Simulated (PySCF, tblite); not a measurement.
# CH4BrFO, a complex of two parts: NMR shifts, interaction energy, infrared bands, spin-spin couplings and core binding energies, part 2 of 3

tblite 0.8.0 and PySCF 2.14.0. Atoms count from 0, parts from 1. Earlier steps stand in the parts before.

## (6) Interaction energy: PBE0-D3(BJ)/def2-TZVPD

The job: settings as JSON, then the geometry in Å.

```
{"job": {"kind": "inter", "xc": "PBE0", "basis": "def2-TZVPD", "disp": "d3bj"}, "charge": 0, "multiplicity": 1, "parts": [{"atoms": "0-1", "charge": 0, "multiplicity": 1}, {"atoms": "2-7", "charge": 0, "multiplicity": 1}]}
Br     0.912528     0.032838    -0.204463
F     -0.808695    -0.205961     0.165990
C     -1.717723     3.286727    -0.224846
O     -0.406722     3.617838    -0.614871
H     -2.358319     3.406629    -1.107989
H     -2.098044     3.954845     0.567604
H     -1.801389     2.242098     0.118521
H      0.196392     3.436089     0.108926
```

Method: PBE0-D3(BJ)/def2-TZVPD interaction energy, counterpoise and uncorrected, gas phase.

The log of the run:

```text
part 1, own basis, geometry of the cluster
coarse grid: 12632 points
cycle   1  E = -2673.5456788883  dE = -9.305e-01  |g| = 5.458e-01  |ddm| = 1.376e+00
cycle   2  E = -2673.4312248005  dE =  1.145e-01  |g| = 9.836e-01  |ddm| = 7.188e-01
cycle   3  E = -2673.5835452655  dE = -1.523e-01  |g| = 1.390e-01  |ddm| = 5.002e-01
cycle   4  E = -2673.5864318920  dE = -2.887e-03  |g| = 1.980e-02  |ddm| = 7.317e-02
cycle   5  E = -2673.5864821102  dE = -5.022e-05  |g| = 2.498e-03  |ddm| = 1.126e-02
cycle   6  E = -2673.5864831367  dE = -1.027e-06  |g| = 5.337e-04  |ddm| = 1.960e-03
final grid: 24680 points
cycle   7  E = -2673.5864867160  dE =  8.172e-08  |g| = 1.014e-03  |ddm| = 9.003e-04
cycle   8  E = -2673.5864861563  dE =  5.597e-07  |g| = 2.088e-03  |ddm| = 1.527e-03
cycle   9  E = -2673.5864869140  dE = -7.577e-07  |g| = 9.411e-05  |ddm| = 9.640e-04
cycle  10  E = -2673.5864869161  dE = -2.140e-09  |g| = 6.093e-06  |ddm| = 7.060e-05
cycle  11  E = -2673.5864869161  dE = -6.366e-12  |g| = 1.645e-06  |ddm| = 4.719e-06
converged SCF energy = -2673.5864869161

part 2, own basis, geometry of the cluster
coarse grid: 4656 points
cycle   1  E = -115.5790421532  dE =  6.037e-02  |g| = 5.867e-01  |ddm| = 1.557e+00
cycle   2  E = -115.4906565159  dE =  8.839e-02  |g| = 9.160e-01  |ddm| = 8.529e-01
cycle   3  E = -115.6416976479  dE = -1.510e-01  |g| = 4.563e-02  |ddm| = 4.817e-01
cycle   4  E = -115.6420286071  dE = -3.310e-04  |g| = 1.817e-02  |ddm| = 3.362e-02
cycle   5  E = -115.6420993791  dE = -7.077e-05  |g| = 4.969e-03  |ddm| = 1.221e-02
cycle   6  E = -115.6421046610  dE = -5.282e-06  |g| = 3.234e-04  |ddm| = 3.588e-03
final grid: 43904 points
cycle   7  E = -115.6393201223  dE = -2.424e-05  |g| = 7.107e-03  |ddm| = 6.483e-02
cycle   8  E = -115.6393126604  dE =  7.462e-06  |g| = 9.606e-03  |ddm| = 7.913e-03
cycle   9  E = -115.6393293703  dE = -1.671e-05  |g| = 8.691e-04  |ddm| = 4.450e-03
cycle  10  E = -115.6393295124  dE = -1.421e-07  |g| = 1.539e-04  |ddm| = 5.618e-04
cycle  11  E = -115.6393295175  dE = -5.065e-09  |g| = 1.636e-05  |ddm| = 1.036e-04
cycle  12  E = -115.6393295175  dE = -4.562e-11  |g| = 2.173e-06  |ddm| = 1.510e-05
converged SCF energy = -115.6393295175

part 1, own basis, relaxed alone
coarse grid: 12632 points
cycle   1  E = -2673.5457549919  dE = -9.299e-01  |g| = 5.456e-01  |ddm| = 1.376e+00
cycle   2  E = -2673.4317678337  dE =  1.140e-01  |g| = 9.822e-01  |ddm| = 7.179e-01
cycle   3  E = -2673.5835669326  dE = -1.518e-01  |g| = 1.390e-01  |ddm| = 4.995e-01
cycle   4  E = -2673.5864516493  dE = -2.885e-03  |g| = 1.977e-02  |ddm| = 7.313e-02
cycle   5  E = -2673.5865017039  dE = -5.005e-05  |g| = 2.493e-03  |ddm| = 1.126e-02
cycle   6  E = -2673.5865027254  dE = -1.022e-06  |g| = 5.315e-04  |ddm| = 1.956e-03
final grid: 24680 points
cycle   7  E = -2673.5865073199  dE =  1.062e-07  |g| = 1.005e-03  |ddm| = 8.830e-04
cycle   8  E = -2673.5865067711  dE =  5.489e-07  |g| = 2.069e-03  |ddm| = 1.513e-03
cycle   9  E = -2673.5865075145  dE = -7.435e-07  |g| = 9.360e-05  |ddm| = 9.548e-04
cycle  10  E = -2673.5865075166  dE = -2.139e-09  |g| = 5.993e-06  |ddm| = 6.991e-05
cycle  11  E = -2673.5865075167  dE = -8.185e-12  |g| = 1.249e-06  |ddm| = 4.415e-06
converged SCF energy = -2673.5865075167

part 2, own basis, relaxed alone
coarse grid: 4656 points
cycle   1  E = -115.5796620193  dE =  6.210e-02  |g| = 5.867e-01  |ddm| = 1.555e+00
cycle   2  E = -115.4916750413  dE =  8.799e-02  |g| = 9.148e-01  |ddm| = 8.385e-01
cycle   3  E = -115.6422729993  dE = -1.506e-01  |g| = 4.540e-02  |ddm| = 4.731e-01
cycle   4  E = -115.6426006045  dE = -3.276e-04  |g| = 1.801e-02  |ddm| = 3.324e-02
cycle   5  E = -115.6426700217  dE = -6.942e-05  |g| = 4.968e-03  |ddm| = 1.213e-02
cycle   6  E = -115.6426753048  dE = -5.283e-06  |g| = 3.242e-04  |ddm| = 3.587e-03
final grid: 43904 points
cycle   7  E = -115.6393347295  dE = -2.396e-05  |g| = 6.748e-03  |ddm| = 6.490e-02
cycle   8  E = -115.6393283668  dE =  6.363e-06  |g| = 9.000e-03  |ddm| = 7.535e-03
cycle   9  E = -115.6393432047  dE = -1.484e-05  |g| = 8.441e-04  |ddm| = 4.174e-03
cycle  10  E = -115.6393433380  dE = -1.333e-07  |g| = 1.404e-04  |ddm| = 5.441e-04
cycle  11  E = -115.6393433422  dE = -4.201e-09  |g| = 1.558e-05  |ddm| = 8.867e-05
cycle  12  E = -115.6393433422  dE = -4.283e-11  |g| = 2.216e-06  |ddm| = 1.561e-05
converged SCF energy = -115.6393433422

cluster
final grid: 68584 points
cycle   1  E = -2789.2264588095  dE = -5.043e-04  |g| = 7.771e-03  |ddm| = 4.757e-01
cycle   2  E = -2789.2264661954  dE = -7.386e-06  |g| = 6.806e-03  |ddm| = 1.816e-02
cycle   3  E = -2789.2264750961  dE = -8.901e-06  |g| = 2.705e-03  |ddm| = 5.660e-03
cycle   4  E = -2789.2264762551  dE = -1.159e-06  |g| = 4.562e-04  |ddm| = 1.520e-03
cycle   5  E = -2789.2264762816  dE = -2.645e-08  |g| = 2.726e-04  |ddm| = 5.059e-04
cycle   6  E = -2789.2264762948  dE = -1.327e-08  |g| = 4.868e-05  |ddm| = 1.682e-04
cycle   7  E = -2789.2264762952  dE = -3.565e-10  |g| = 1.094e-05  |ddm| = 3.846e-05
converged SCF energy = -2789.2264762952

part 1 in the basis of the cluster
final grid: 68584 points
cycle   1  E = -2673.5866059879  dE = -1.191e-04  |g| = 5.382e-04  |ddm| = 4.567e-01
cycle   2  E = -2673.5866060886  dE = -1.007e-07  |g| = 1.755e-04  |ddm| = 1.235e-02
cycle   3  E = -2673.5866060880  dE =  5.662e-10  |g| = 1.557e-04  |ddm| = 4.165e-04
cycle   4  E = -2673.5866060911  dE = -3.055e-09  |g| = 6.639e-05  |ddm| = 1.326e-04
cycle   5  E = -2673.5866060918  dE = -7.117e-10  |g| = 2.976e-06  |ddm| = 3.887e-05
converged SCF energy = -2673.5866060918

part 2 in the basis of the cluster
final grid: 68584 points
cycle   1  E = -115.6393514172  dE = -2.294e-05  |g| = 2.638e-04  |ddm| = 2.301e-01
cycle   2  E = -115.6393514676  dE = -5.042e-08  |g| = 5.157e-05  |ddm| = 9.824e-03
cycle   3  E = -115.6393514676  dE =  5.144e-12  |g| = 6.300e-05  |ddm| = 4.817e-04
cycle   4  E = -115.6393514683  dE = -7.084e-10  |g| = 7.528e-06  |ddm| = 4.343e-05
converged SCF energy = -115.6393514683

Interaction energy (kcal/mol)
  counterpoise       -1.089
  uncorrected        -1.178
  dispersion part    -0.764
  deformation         0.022
  binding            -1.068

Decomposition of the uncorrected value (kcal/mol)
  electrostatic      -0.712
  Pauli               0.625
  orbital            -0.327
  dispersion         -0.764

Charge of each part in the cluster: 0.001 -0.001
```

Wall time 17 s (1 thread of Arm Neoverse V2, shared host); peak memory 0.6 GiB.

In short: -1.09 kcal/mol with counterpoise, basis-set superposition error 0.09.

## (7) Infrared spectrum: PBE0-D3(BJ)/def2-SVPD

The job: settings as JSON, then the geometry in Å.

```
{"job": {"kind": "irdft", "xc": "PBE0", "basis": "def2-SVPD", "disp": "d3bj", "grid": 2}, "charge": 0, "multiplicity": 1, "parts": [{"atoms": "0-1", "charge": 0, "multiplicity": 1}, {"atoms": "2-7", "charge": 0, "multiplicity": 1}]}
Br     0.912528     0.032838    -0.204463
F     -0.808695    -0.205961     0.165990
C     -1.717723     3.286727    -0.224846
O     -0.406722     3.617838    -0.614871
H     -2.358319     3.406629    -1.107989
H     -2.098044     3.954845     0.567604
H     -1.801389     2.242098     0.118521
H      0.196392     3.436089     0.108926
```

Level: PBE0-D3(BJ)/def2-SVPD harmonic vibrations by differences of gradients, gas phase.

The log of the run:

```text
coarse grid: 32880 points
cycle   1  E = -2788.5895990410  dE = -9.101e-01  |g| = 6.691e-01  |ddm| = 2.958e+00
cycle   2  E = -2788.4418879843  dE =  1.477e-01  |g| = 1.117e+00  |ddm| = 1.276e+00
cycle   3  E = -2788.6710903708  dE = -2.292e-01  |g| = 1.307e-01  |ddm| = 8.003e-01
cycle   4  E = -2788.6735350264  dE = -2.445e-03  |g| = 6.311e-02  |ddm| = 1.246e-01
cycle   5  E = -2788.6742586891  dE = -7.237e-04  |g| = 1.236e-02  |ddm| = 4.764e-02
cycle   6  E = -2788.6742835078  dE = -2.482e-05  |g| = 2.347e-03  |ddm| = 1.130e-02
cycle   7  E = -2788.6742844354  dE = -9.276e-07  |g| = 4.085e-04  |ddm| = 2.549e-03
final grid: 68584 points
cycle   8  E = -2788.6742474925  dE = -1.179e-08  |g| = 4.996e-04  |ddm| = 2.343e-03
cycle   9  E = -2788.6742474505  dE =  4.195e-08  |g| = 6.903e-04  |ddm| = 1.042e-03
cycle  10  E = -2788.6742475440  dE = -9.346e-08  |g| = 1.406e-04  |ddm| = 5.799e-04
cycle  11  E = -2788.6742475478  dE = -3.870e-09  |g| = 7.493e-06  |ddm| = 1.042e-04
cycle  12  E = -2788.6742475478  dE =  4.775e-11  |g| = 3.363e-06  |ddm| = 9.741e-06
converged SCF energy = -2788.6742475478

mode    cm-1     km/mol
  1     -37.2     23.26
  2     -33.3      0.91
  3      11.8      9.89
  4      35.2      5.66
  5      64.5      9.27
  6     272.7    143.87
  7     688.1     28.88
  8    1064.2     64.88
  9    1116.9     51.37
 10    1174.4      0.29
 11    1350.7     20.47
 12    1451.3      1.94
 13    1470.0      3.02
 14    1481.5      4.50
 15    3014.9     57.25
 16    3090.0     37.54
 17    3149.9     19.27
 18    3917.4     36.23
```

It took 5.7 min on 1 thread of Arm Neoverse V2, shared host; peak memory 0.64 GiB.

The strongest bands and the atoms that carry them:

| cm⁻¹ | km/mol | atoms |
| --- | --- | --- |
| 273 | 143.9 | H7 68 %, H4 10 % |
| 1064 | 64.9 | H7 37 %, H4 29 %, H6 10 % |
| 1117 | 51.4 | C2 46 %, O3 40 % |
| 3015 | 57.2 | H5 53 %, H6 33 %, H4 11 % |
| 3090 | 37.5 | H6 53 %, H5 37 % |
| 3917 | 36.2 | H7 94 % |

Strongest bands of the parts alone (cm⁻¹, km/mol): part 1: 689 (31); part 2: 298 (114), 1064 (69), 1122 (64).

On forming the cluster at 298.15 K and 1 atm (harmonic, kcal/mol): zero-point energy +0.14, all enthalpy terms beyond the electronic energy -0.29, −TΔS +8.66. 2 imaginary modes are left out of these sums, so they are rough.

## (8) J couplings: B3LYP/pcSseg-1+pcJ-1

The job: settings as JSON, then the geometry in Å.

```
{"job": {"kind": "j", "xc": "B3LYP", "basis": "pcJ-1"}, "charge": 0, "multiplicity": 1, "parts": [{"atoms": "0-1", "charge": 0, "multiplicity": 1}, {"atoms": "2-7", "charge": 0, "multiplicity": 1}]}
Br     0.912528     0.032838    -0.204463
F     -0.808695    -0.205961     0.165990
C     -1.717723     3.286727    -0.224846
O     -0.406722     3.617838    -0.614871
H     -2.358319     3.406629    -1.107989
H     -2.098044     3.954845     0.567604
H     -1.801389     2.242098     0.118521
H      0.196392     3.436089     0.108926
```

Level: B3LYP/pcJ-1 Br:pcSseg-1 indirect spin-spin coupling, non-relativistic, gas phase.

The log of the run:

```text
coarse grid: 32880 points
cycle   1  E = -2789.2947322104  dE = -1.005e+00  |g| = 1.107e+00  |ddm| = 2.214e+00
cycle   2  E = -2787.3020698874  dE =  1.993e+00  |g| = 2.251e+00  |ddm| = 2.813e+00
cycle   3  E = -2789.2312495132  dE = -1.929e+00  |g| = 1.037e+00  |ddm| = 2.829e+00
cycle   4  E = -2789.3791471284  dE = -1.479e-01  |g| = 4.236e-01  |ddm| = 5.094e-01
cycle   5  E = -2789.4061978007  dE = -2.705e-02  |g| = 2.775e-01  |ddm| = 3.332e-01
cycle   6  E = -2789.4203572361  dE = -1.416e-02  |g| = 3.705e-02  |ddm| = 2.161e-01
cycle   7  E = -2789.4206281825  dE = -2.709e-04  |g| = 1.051e-02  |ddm| = 3.606e-02
cycle   8  E = -2789.4206445000  dE = -1.632e-05  |g| = 2.897e-03  |ddm| = 1.038e-02
cycle   9  E = -2789.4206458996  dE = -1.400e-06  |g| = 6.291e-04  |ddm| = 2.007e-03
final grid: 68584 points
cycle  10  E = -2789.4205961284  dE = -8.831e-09  |g| = 7.036e-04  |ddm| = 1.112e-03
cycle  11  E = -2789.4205960947  dE =  3.364e-08  |g| = 8.242e-04  |ddm| = 9.951e-04
cycle  12  E = -2789.4205962367  dE = -1.420e-07  |g| = 9.599e-05  |ddm| = 5.323e-04
cycle  13  E = -2789.4205962385  dE = -1.763e-09  |g| = 2.627e-05  |ddm| = 7.052e-05
cycle  14  E = -2789.4205962386  dE = -1.050e-10  |g| = 3.063e-06  |ddm| = 1.367e-05
converged SCF energy = -2789.4205962386

Indirect spin-spin couplings (Hz)
  i      j    bonds     total        FC       PSO       DSO        SD
  1 F    2 C   99      3.178     2.860    -0.312     0.191     0.438
  1 F    3 O   99     -0.725    -0.372    -0.263    -0.015    -0.076
  1 F    5 H   99      1.454     1.420    -0.110    -0.078     0.223
  1 F    6 H   99      4.418     4.686    -4.454     2.460     1.727
  1 F    7 H   99      1.148     0.150     1.014     0.334    -0.351
  2 C    3 O    1     18.601    21.763    -1.333    -0.075    -1.754
  2 C    4 H    1    148.810   147.627     0.331     0.685     0.168
  2 C    5 H    1    142.213   140.956     0.429     0.685     0.142
  2 C    6 H    1    143.697   142.421     0.349     0.762     0.165
  2 C    7 H    2     -2.429    -2.665     0.874    -0.676     0.037
  3 O    4 H    2    -14.494   -13.799    -0.970     0.149     0.126
  3 O    5 H    2     -3.026    -2.618    -0.816     0.234     0.175
  3 O    6 H    2     -2.298    -1.869    -0.795     0.202     0.163
  3 O    7 H    1    -72.334   -58.902   -12.768    -0.326    -0.338
  4 H    5 H    2    -11.940   -12.300     2.598    -2.556     0.317
  4 H    6 H    2    -12.661   -13.141     2.466    -2.302     0.316
  4 H    7 H    3     17.691    17.635     4.627    -4.588     0.017
  5 H    6 H    2     -7.101    -7.579     2.557    -2.389     0.309
  5 H    7 H    3      0.578     0.630     1.313    -1.395     0.030
  6 H    7 H    3      3.048     2.858     0.741    -0.653     0.101

== part 1 alone, relaxed ==
coarse grid: 12632 points
cycle   1  E = -2673.6340953698  dE = -1.070e+00  |g| = 9.048e-01  |ddm| = 1.522e+00
cycle   2  E = -2673.4757628049  dE =  1.583e-01  |g| = 1.209e+00  |ddm| = 9.602e-01
cycle   3  E = -2673.6653736139  dE = -1.896e-01  |g| = 3.799e-01  |ddm| = 8.174e-01
cycle   4  E = -2673.6888539111  dE = -2.348e-02  |g| = 5.821e-02  |ddm| = 2.072e-01
cycle   5  E = -2673.6891546261  dE = -3.007e-04  |g| = 7.133e-03  |ddm| = 3.977e-02
cycle   6  E = -2673.6891602884  dE = -5.662e-06  |g| = 1.015e-03  |ddm| = 8.035e-03
final grid: 24680 points
cycle   7  E = -2673.6891621007  dE =  1.999e-07  |g| = 1.571e-03  |ddm| = 1.634e-03
cycle   8  E = -2673.6891610474  dE =  1.053e-06  |g| = 2.980e-03  |ddm| = 2.278e-03
cycle   9  E = -2673.6891624660  dE = -1.419e-06  |g| = 3.207e-04  |ddm| = 1.552e-03
cycle  10  E = -2673.6891624754  dE = -9.435e-09  |g| = 1.000e-05  |ddm| = 1.947e-04
cycle  11  E = -2673.6891624754  dE = -1.182e-11  |g| = 8.960e-07  |ddm| = 1.282e-05
converged SCF energy = -2673.6891624754

Indirect spin-spin couplings (Hz)
  i      j    bonds     total        FC       PSO       DSO        SD

== part 2 alone, relaxed ==
coarse grid: 4656 points
cycle   1  E = -115.6324867189  dE =  6.310e-02  |g| = 6.430e-01  |ddm| = 1.607e+00
cycle   2  E = -115.5443761834  dE =  8.811e-02  |g| = 9.657e-01  |ddm| = 9.968e-01
cycle   3  E = -115.7044963509  dE = -1.601e-01  |g| = 5.075e-02  |ddm| = 6.319e-01
cycle   4  E = -115.7048602497  dE = -3.639e-04  |g| = 2.530e-02  |ddm| = 3.838e-02
cycle   5  E = -115.7050007254  dE = -1.405e-04  |g| = 5.033e-03  |ddm| = 1.728e-02
cycle   6  E = -115.7050058950  dE = -5.170e-06  |g| = 2.617e-04  |ddm| = 2.916e-03
final grid: 43904 points
cycle   7  E = -115.7298524408  dE = -6.067e-05  |g| = 4.233e-03  |ddm| = 7.228e-03
cycle   8  E = -115.7298508074  dE =  1.633e-06  |g| = 4.862e-03  |ddm| = 5.011e-03
cycle   9  E = -115.7298560260  dE = -5.219e-06  |g| = 4.651e-04  |ddm| = 2.793e-03
cycle  10  E = -115.7298560371  dE = -1.109e-08  |g| = 3.883e-04  |ddm| = 4.321e-04
cycle  11  E = -115.7298560622  dE = -2.511e-08  |g| = 1.081e-05  |ddm| = 2.139e-04
cycle  12  E = -115.7298560622  dE = -1.700e-11  |g| = 2.293e-06  |ddm| = 8.334e-06
converged SCF energy = -115.7298560622

Indirect spin-spin couplings (Hz)
  i      j    bonds     total        FC       PSO       DSO        SD
  0 C    1 O    1     18.926    21.883    -1.199    -0.062    -1.696
  0 C    2 H    1    149.403   148.262     0.358     0.611     0.172
  0 C    3 H    1    141.993   140.765     0.464     0.618     0.145
  0 C    4 H    1    142.032   140.805     0.464     0.618     0.145
  0 C    5 H    2     -2.538    -2.687     0.905    -0.794     0.038
  1 O    2 H    2    -14.531   -13.874    -0.973     0.189     0.126
  1 O    3 H    2     -2.591    -2.196    -0.836     0.275     0.166
  1 O    4 H    2     -2.608    -2.215    -0.835     0.275     0.167
  1 O    5 H    1    -72.562   -59.228   -12.758    -0.253    -0.323
  2 H    3 H    2    -12.428   -12.686     2.678    -2.738     0.317
  2 H    4 H    2    -12.416   -12.674     2.678    -2.738     0.318
  2 H    5 H    3     17.814    17.927     4.779    -4.907     0.016
  3 H    4 H    2     -7.105    -7.377     2.739    -2.779     0.311
  3 H    5 H    3      1.512     1.686     1.239    -1.478     0.065
  4 H    5 H    3      1.455     1.631     1.249    -1.489     0.064
```

Run time: 26 s. Hardware: 1 thread of Arm Neoverse V2, shared host; peak memory 0.79 GiB.

Beyond four bonds or across contacts, the largest of 1 Hz or more: F1–H6 4.4 Hz, F1–C2 3.2 Hz, F1–H5 1.5 Hz, F1–H7 1.1 Hz.

A choice of the couplings up to four bonds, sorted by the number of bonds; isotopes 13C, 19F, 1H, 17O:

| pair | bonds | J (Hz) | Fermi contact (Hz) | dihedral (°) |
| --- | --- | --- | --- | --- |
| C2–H4 | 1 | 148.8 | 147.6 | – |
| C2–H6 | 1 | 143.7 | 142.4 | – |
| C2–H5 | 1 | 142.2 | 141.0 | – |
| O3–H7 | 1 | -72.3 | -58.9 | – |
| C2–O3 | 1 | 18.6 | 21.8 | – |
| O3–H4 | 2 | -14.5 | -13.8 | – |
| H4–H6 | 2 | -12.7 | -13.1 | – |
| H4–H5 | 2 | -11.9 | -12.3 | – |
| H5–H6 | 2 | -7.1 | -7.6 | – |
| O3–H5 | 2 | -3.0 | -2.6 | – |
| C2–H7 | 2 | -2.4 | -2.7 | – |
| O3–H6 | 2 | -2.3 | -1.9 | – |
| H4–H7 | 3 | 17.7 | 17.6 | -174 |
| H6–H7 | 3 | 3.0 | 2.9 | -56 |

The response was solved for the nuclei of C, F, H, O alone, so couplings that need other nuclei can be missing.

Quadrupole couplings from the field gradients of the same density:

| atom | isotope | eQq/h (MHz) | η |
| --- | --- | --- | --- |
| Br0 | 79Br | 1115.5 | 0.01 |
| O3 | 17O | 12.2 | 0.92 |

Against the parts alone, each relaxed by itself:

| pair | alone (Hz) | in the cluster | change (Hz) |
| --- | --- | --- | --- |
| C2–H6 | 142.0 | 143.7 | +1.7 |
| H6–H7 | 1.5 | 3.0 | +1.6 |
| H5–H7 | 1.5 | 0.6 | -0.9 |
| C2–H4 | 149.4 | 148.8 | -0.6 |
| H4–H5 | -12.4 | -11.9 | +0.5 |
| O3–H5 | -2.6 | -3.0 | -0.4 |

(Part 2 of 3 ends here.)
